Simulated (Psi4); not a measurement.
**triplet [NO2]−: levels of theory compared**

Aim: a comparison of 4 runs (U-wB97M-V/def2-TZVPPD, U-wB97X/def2-TZVPPD, UB2PLYP/def2-TZVPPD, UCAM-B3LYP/def2-TZVPPD) of triplet [NO2]−. 

Program for the calculation: Psi4 1.11.

### 1 Starting point

[NO2]−: 3 atoms, total charge -1, spin state triplet. As SMILES of the parent species, `O=N[O-]`. The coordinates come from a PBE0-D4/def2-TZVPD relaxation. That shape belongs to the parent species and isn't relaxed for this state.

Bond lengths: O1–N2 1.245 Å, N2–O3 1.245 Å. Angles: O1–N2–O3 116.8°.

### 2 The energy at U-wB97M-V/def2-TZVPPD (run 1)

File job.inp:

```
memory 2.2 GB

molecule m {
  -1 3
  O      0.322840     0.992650     0.287620
  N      0.325750    -0.245400     0.151990
  O     -0.648590    -0.747260    -0.439610
  units angstrom
  symmetry c1
  no_reorient
  no_com
}

set reference uks
set puream true
set e_convergence 1e-09
set d_convergence 1e-08
set scf_type pk
set dft_radial_points 99
set dft_spherical_points 590
set maxiter 100

e, wfn = energy('wb97m-v/def2-TZVPPD', return_wfn=True)
```

Run with:

```sh
$ psi4 job.inp job.out -n 1
```

job.out:

```text
[...]
  Running in c1 symmetry.
[...]
  Nuclear repulsion =   63.552463700874924
[...]
  Multiplicity = 3
[...]
  Nalpha       = 13
  Nbeta        = 11
[...]
    Number of basis functions: 117
[...]
   @UKS iter   1:  -204.95017051787732   -4.96545e-01   5.27908e-03 ADIIS/DIIS
[...]
   @UKS iter  14:  -205.10086627907094   -1.50919e-11   3.37362e-09 DIIS
[...]
   @S^2 Observed:                2.010541830E+00
[...]
    Orbital Energies [Eh]
    ---------------------
    Alpha Occupied:
       1A    -19.103331     2A    -19.103325     3A    -14.373436
       4A     -1.060005     5A     -0.892852     6A     -0.507929
       7A     -0.362072     8A     -0.360749     9A     -0.358094
      10A     -0.187977    11A     -0.156470    12A     -0.127283
      13A      0.001148
    Alpha Virtual:
      14A      0.214732    15A      0.219729    16A      0.258928
      17A      0.266608    18A      0.282674    19A      0.287751
      20A      0.309772    21A      0.398220    22A      0.420097
      23A      0.552807    24A      0.560602    25A      0.609724
[...]
  @UKS Final Energy:  -205.10086627907094
   => Energetics <=
    Nuclear Repulsion Energy =             63.5524637008749238
    One-Electron Energy =                -413.6626241059212816
    Two-Electron Energy =                 162.5034363554810852
    DFT Exchange-Correlation Energy =     -17.5923004449244935
    Empirical Dispersion Energy =           0.0000000000000000
    VV10 Nonlocal Energy =                  0.0981582154188338
    Total Energy =                       -205.1008662790709423
  UHF NO Occupations:
  HONO-2 :   11  A 1.9976759
  HONO-1 :   12  A 1.0000000
[...]
 Multipole Moments:
 ------------------------------------------------------------------------------------
     Multipole            Electronic (a.u.)      Nuclear  (a.u.)        Total (a.u.)
 ------------------------------------------------------------------------------------
 L = 1.  Multiply by 2.5417464519 to convert [e a0] to [Debye]
 Dipole X            :          0.7828685           -0.6155783            0.1672902
 Dipole Y            :         -0.5895807            0.4635876           -0.1259931
 Dipole Z            :          0.3652773           -0.2872195            0.0780579
 Magnitude           :                                                    0.2235024
[...]
```

Wall time 45 s (1 thread of Intel Xeon 6975P-C (Granite Rapids), shared host); peak memory 0.89 GiB.

### 3 The energy at U-wB97X/def2-TZVPPD (run 2)

File calc.py:

```python
import psi4

psi4.set_memory(2200000000)
psi4.set_num_threads(1)
psi4.core.set_output_file('run.log', False)

geom = psi4.geometry("""
-1 3
O
N 1 1.24546
O 2 1.245469 1 116.77261
units angstrom
symmetry c1
""")

options = {'basis': 'def2-TZVPPD', 'reference': 'uks', 'puream': True, 'e_convergence': 1e-09, 'd_convergence': 1e-08, 'scf_type': 'pk', 'dft_radial_points': 99, 'dft_spherical_points': 590, 'maxiter': 100}
psi4.set_options(options)

energy_value = psi4.energy("wb97x")
print(f'total energy {energy_value:.8f} hartree = {energy_value * 27.211386:.5f} eV')
```

Run with:

```sh
$ python calc.py
```

run.log:

```text
[...]
  Running in c1 symmetry.
[...]
  Nuclear repulsion =   63.552469441985089
[...]
  Multiplicity = 3
[...]
  Nalpha       = 13
  Nbeta        = 11
[...]
    Number of basis functions: 117
[...]
   @UKS iter   1:  -204.94537844836253   -4.98318e-01   5.46930e-03 ADIIS/DIIS
[...]
   @UKS iter  13:  -205.10210901518022   -2.24247e-11   7.34405e-09 DIIS
[...]
   @S^2 Observed:                2.012720560E+00
[...]
    Orbital Energies [Eh]
    ---------------------
    Alpha Occupied:
       1A    -18.961349     2A    -18.961342     3A    -14.259129
       4A     -1.059501     5A     -0.889659     6A     -0.509676
       7A     -0.366678     8A     -0.361799     9A     -0.361314
      10A     -0.188752    11A     -0.157069    12A     -0.133115
      13A     -0.004120
    Alpha Virtual:
      14A      0.252026    15A      0.252233    16A      0.293585
      17A      0.298586    18A      0.319417    19A      0.322553
      20A      0.341175    21A      0.424960    22A      0.447092
      23A      0.573269    24A      0.579605    25A      0.626468
[...]
  @UKS Final Energy:  -205.10210901518022
   => Energetics <=
    Nuclear Repulsion Energy =             63.5524694419850888
    One-Electron Energy =                -413.8366311555596440
    Two-Electron Energy =                 162.5338235230307475
    DFT Exchange-Correlation Energy =     -17.3517708246363860
    Empirical Dispersion Energy =           0.0000000000000000
    VV10 Nonlocal Energy =                  0.0000000000000000
    Total Energy =                       -205.1021090151802184
  UHF NO Occupations:
  HONO-2 :   11  A 1.9973980
  HONO-1 :   12  A 1.0000000
[...]
 Multipole Moments:
 ------------------------------------------------------------------------------------
     Multipole            Electronic (a.u.)      Nuclear  (a.u.)        Total (a.u.)
 ------------------------------------------------------------------------------------
 L = 1.  Multiply by 2.5417464519 to convert [e a0] to [Debye]
 Dipole X            :         -0.1687815            0.0027499           -0.1660316
 Dipole Y            :         -0.1038618            0.0016926           -0.1021692
 Dipole Z            :         -0.0000000            0.0000000           -0.0000000
 Magnitude           :                                                    0.1949488
[...]
```

Standard output:

```text
total energy -205.10210902 hartree = -5581.11266 eV
```

It took 19 s on 1 thread of Intel Xeon 6975P-C (Granite Rapids), shared host; peak memory 0.88 GiB.

Run 3 isn't shown in full; the table further down has it.

### 4 Energy and gradient at UCAM-B3LYP/def2-TZVPPD (run 4)

File no2.xyz:

```xyz
3
NO2
O      0.322840     0.992650     0.287620
N      0.325750    -0.245400     0.151990
O     -0.648590    -0.747260    -0.439610
```

File calc.py:

```python
import psi4

psi4.set_memory('2200 MB')
psi4.set_num_threads(1)
psi4.set_output_file('output.dat', False)

with open('no2.xyz') as f:
    atoms = ''.join(f.readlines()[2:])
m = psi4.geometry('-1 3\n' + atoms + 'symmetry c1\nno_reorient\nno_com')

psi4.set_options({
    'basis': 'def2-TZVPPD',
    'reference': 'uks',
    'puream': True,
    'e_convergence': 1e-09,
    'd_convergence': 1e-08,
    'scf_type': 'pk',
    'dft_radial_points': 99,
    'dft_spherical_points': 590,
    'maxiter': 100,
})

energy_value, wavefunction = psi4.gradient('cam-b3lyp', return_wfn=True)
psi4.oeprop(wavefunction, 'LOWDIN_CHARGES', 'DIPOLE', 'MAYER_INDICES')
print('gradient / Eh bohr^-1')
print(energy_value.np.round(6))
print(f'energy = {wavefunction.energy():.10f} Eh')
```

Run with:

```sh
$ python calc.py
```

output.dat:

```text
[...]
  Running in c1 symmetry.
[...]
  Nuclear repulsion =   63.552463700874924
[...]
  Multiplicity = 3
[...]
  Nalpha       = 13
  Nbeta        = 11
[...]
    Number of basis functions: 117
[...]
   @UKS iter   1:  -204.92548583986417   -3.98225e-01   5.65785e-03 ADIIS/DIIS
[...]
   @UKS iter  13:  -205.09422933485570   -4.17799e-12   2.99265e-09 DIIS
[...]
   @S^2 Observed:                2.012732481E+00
[...]
  @UKS Final Energy:  -205.09422933485570
   => Energetics <=
    Nuclear Repulsion Energy =             63.5524637008749238
    One-Electron Energy =                -413.8142218223543978
    Two-Electron Energy =                 163.0598886206798284
    DFT Exchange-Correlation Energy =     -17.8923598340560233
    Empirical Dispersion Energy =           0.0000000000000000
    VV10 Nonlocal Energy =                  0.0000000000000000
    Total Energy =                       -205.0942293348556973
  UHF NO Occupations:
  HONO-2 :   11  A 1.9972021
  HONO-1 :   12  A 1.0000000
[...]
  -Total Gradient:
     Atom            X                  Y                   Z
    ------   -----------------  -----------------  -----------------
       1       -0.037539751060    -0.057437138832    -0.027016704087
       2        0.007712557279    -0.005803283313     0.003599316182
       3        0.029831535258     0.063237151977     0.023419413614
[...]
 Multipole Moments:
 ------------------------------------------------------------------------------------
     Multipole            Electronic (a.u.)      Nuclear  (a.u.)        Total (a.u.)
 ------------------------------------------------------------------------------------
 L = 1.  Multiply by 2.5417464519 to convert [e a0] to [Debye]
 Dipole X            :          0.7955581           -0.6155783            0.1799798
 Dipole Y            :         -0.5991412            0.4635876           -0.1355536
 Dipole Z            :          0.3711980           -0.2872195            0.0839785
 Magnitude           :                                                    0.2404577
[...]
```

Standard output:

```text
gradient / Eh bohr^-1
[[-0.03754  -0.057437 -0.027017]
 [ 0.007713 -0.005803  0.003599]
 [ 0.029832  0.063237  0.023419]]
energy = -205.0942293349 Eh
```

It took 30 s on 1 thread of Intel Xeon 6975P-C (Granite Rapids), shared host; peak memory 0.87 GiB.

### 5 Overview of the runs

```
run                                                  level  frozen core orbitals  fitting correlation  energy (Eh)  HOMO energy (eV)  LUMO energy (eV)   ⟨S²⟩  wall time
  1                                  U-wB97M-V/def2-TZVPPD                     0                    –  -205.100866              0.03              5.09  2.011       45 s
  2                                    U-wB97X/def2-TZVPPD                     0                    –  -205.102109             -0.11              5.37  2.013       19 s
  3  UB2PLYP/def2-TZVPPD (density fitting for correlation)                     3      density fitting  -205.023914              0.55              4.75  2.026       15 s
  4                                 UCAM-B3LYP/def2-TZVPPD                     0                    –  -205.094229              0.79              4.25  2.013       30 s
```

### 6 What came out

| quantity | value |
| --- | --- |
| run 4: total energy | -205.09423 Eh |
| run 4: HOMO energy (highest over α and β) | 0.79 eV |
| run 4: LUMO energy (lowest over α and β) | 4.25 eV |
| run 4: ⟨S²⟩ | 2.013 |
| run 4: largest force on an atom | 3.792 eV/Å |

**Reading.** Totals of different functionals can't be ranked against each other. In runs 1, 3, 4 the HOMO lies above zero, from self-interaction, a short basis or an electron that isn't bound. All runs together took 1.8 min, the longest 45 s.
